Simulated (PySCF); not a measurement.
**MP2/STO-6G run of HBS (hydrogen boron sulfide)**

What is the vertical singlet–triplet gap of HBS (hydrogen boron sulfide) at MP2/STO-6G? 

The calculation is run with PySCF 2.14.0.

29 further runs of the same task are left out: 15 that didn't finish, 14 set aside as unsound or not needed.

**1. The system as given**

HBS: 3 atoms, total charge 0, spin state singlet. As SMILES, `B=S`. The coordinates come from a GFN2-xTB relaxation.

Bond lengths: B1–S2 1.592 Å, B1–H3 1.144 Å. Angles: S2–B1–H3 179.9°.

**2. The energy at MP2/STO-6G**

File job.py:

```python
# hydrogen boron sulfide
from pyscf import gto, scf, mp

system = gto.M(
    atom=[
    ('B', (-0.041030, -0.016100, 0.142540)),
    ('S', (0.395320, 0.146510, -1.379660)),
    ('H', (-0.354300, -0.130410, 1.237110)),
],
    spin=0,
    max_memory=1860,
    charge=0,
    basis='sto-6g',
    verbose=3,
)

mf = scf.RHF(system)
mf.conv_tol = 1e-10
mf.kernel()
if not mf.converged:
    mf = mf.newton().run(mf.mo_coeff, mf.mo_occ)

pt = mp.MP2(mf, frozen=6).run()
e_tot = pt.e_tot
print(f'total energy: {e_tot:.8f} hartree')
```

Run with:

```
$ OMP_NUM_THREADS=1 python job.py
```

What it wrote:

```text
converged SCF energy = -421.365813211396
E(RMP2) = -421.46986243606  E_corr = -0.104049224664373
E(SCS-RMP2) = -421.469395632329  E_corr = -0.10358242093344
total energy: -421.46986244 hartree
```

Run time: 0.8 s. Hardware: 1 thread of Arm Neoverse V1, shared host; peak memory 0.12 GiB.

**3. The triplet**

File mol.xyz:

```xyz
3

B     -0.041030    -0.016100     0.142540
S      0.395320     0.146510    -1.379660
H     -0.354300    -0.130410     1.237110
```

File run.py:

```python
from pyscf import gto, scf, mp

mol = gto.M(
    atom='mol.xyz',
    max_memory=1860,
    basis='sto-6g',
    verbose=4,
    spin=2,
)

mf = scf.UHF(mol)
mf.conv_tol = 1e-10
mf.kernel()
if not mf.converged:
    mf = mf.newton().run(mf.mo_coeff, mf.mo_occ)

pt = mp.MP2(mf, frozen=6).run()
e_final = pt.e_tot
print('E(%s) = %.9f' % ('MP2', e_final))
```

Run with:

```
$ OMP_NUM_THREADS=1 python run.py
```

What it wrote:

```text
PySCF version 2.14.0

[INPUT] num. atoms = 3
[INPUT] num. electrons = 22
[INPUT] charge = 0
[INPUT] spin (= nelec alpha-beta = 2S) = 2
[INPUT] symmetry False subgroup None
[INPUT] Mole.unit = angstrom
[INPUT] Symbol           X                Y                Z      unit          X                Y                Z       unit  Magmom
[INPUT]  1 B     -0.041030000000  -0.016100000000   0.142540000000 AA   -0.077535462891  -0.030424590605   0.269361561796 Bohr   0.0
[INPUT]  2 S      0.395320000000   0.146510000000  -1.379660000000 AA    0.747046531563   0.276863774510  -2.607179545017 Bohr   0.0
[INPUT]  3 H     -0.354300000000  -0.130410000000   1.237110000000 AA   -0.669529965933  -0.246439183905   2.337799085961 Bohr   0.0

nuclear repulsion = 32.0014586742696
number of shells = 9
number of NR pGTOs = 90
number of NR cGTOs = 15
basis = sto-6g
ecp = {}

[... 18 lines left out ...]
[... the frontier-level lines of each cycle are left out ...]
[... 1 line left out ...]
[... 1 line left out ...]
[... 42 lines left out ...]
converged SCF energy = -421.221831142619  <S^2> = 2.012943  2S+1 = 3.0086163
[... 1 line left out ...]
******** <class 'pyscf.mp.ump2.UMP2'> ********
nocc = (np.int64(6), np.int64(4)), nmo = (9, 9)
frozen orbitals 6
E(UMP2) = -421.259334137285  E_corr = -0.037502994666636
E(SCS-UMP2) = -421.262254361101  E_corr = -0.0404232184826632
E_corr(same-spin) = -0.0052850482122692
E_corr(oppo-spin) = -0.0322179464543668
E(MP2) = -421.259334137
```

Wall time 0.84 s (1 thread of Arm Neoverse V1, shared host); peak memory 0.12 GiB.

**4. Summary of results**

Level: MP2/STO-6G, 6 core orbitals frozen.

| quantity | value |
| --- | --- |
| singlet: total energy | -421.46986 Eh |
| singlet: dipole moment (Hartree–Fock density) | 0.92 D |
| singlet: HOMO energy (Hartree–Fock orbitals) | -8.02 eV |
| singlet: LUMO energy (Hartree–Fock orbitals) | 7.71 eV |
| singlet: HOMO–LUMO gap (Hartree–Fock orbitals) | 15.73 eV |
| singlet: correlation energy (6 core orbitals frozen) | -104.0 mEh |
| triplet: total energy | -421.25933 Eh |
| triplet: dipole moment (Hartree–Fock density) | 0.61 D |
| triplet: HOMO energy (Hartree–Fock orbitals) (highest over α and β) | -4.24 eV |
| triplet: LUMO energy (Hartree–Fock orbitals) (lowest over α and β) | 3.57 eV |
| triplet: correlation energy (6 core orbitals frozen) | -37.5 mEh |
| triplet: ⟨S²⟩ of the reference determinant | 2.013 |
| vertical energy of the triplet above the singlet | 5.729 eV |

At this shape the triplet lies 5.73 eV (132 kcal/mol) above the singlet. In a minimal basis such a difference can be off by several eV, whatever the method. Mulliken charges (triplet) of the mean-field density run from -0.10 on B1 to +0.15 on S2.
